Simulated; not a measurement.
Program: an electronic-structure code. Geometries: PBE0-D4/def2-TZVP. ΔE: electronic, gas phase. CBS: MP2 limit from def2 TZ/QZ plus the TZ coupled-cluster correction, frozen cores. Functionals use def2-TZVPP. One conformer a species, not always the lowest.

`C=C(Cl)OC` → `C/C=C(\O)Cl`  (isomerisation)

```csv
level,ΔE (kcal/mol)
PBE0-D4,-13.8
PBE,-13.4
```

Q: What does CCSD(T)/CBS give? (Best estimate.)

A: Computed: -13.4 kcal/mol. The listed levels differ from it by -0.4, 0.0 kcal/mol.

Largest T1 diagnostic among the species: 0.011.

In def2-TZVPP, CCSD(T) changes the Hartree–Fock value by −1.6 kcal/mol (the triples alone add +0.1 kcal/mol) and MP2 changes it by −2.6 kcal/mol.

CCSD(T)/CBS has its own doubt, a few kJ/mol and more with outer-core shells, so smaller differences from it don't rank the levels.

Wall-clock times of runs on species here: CCSD(T)/def2-TZVPP single point (2 runs), 1.7 to 2 min each. They ran on 4 threads of Arm Neoverse V1 or Arm Neoverse V2. Shared hosts; development build.
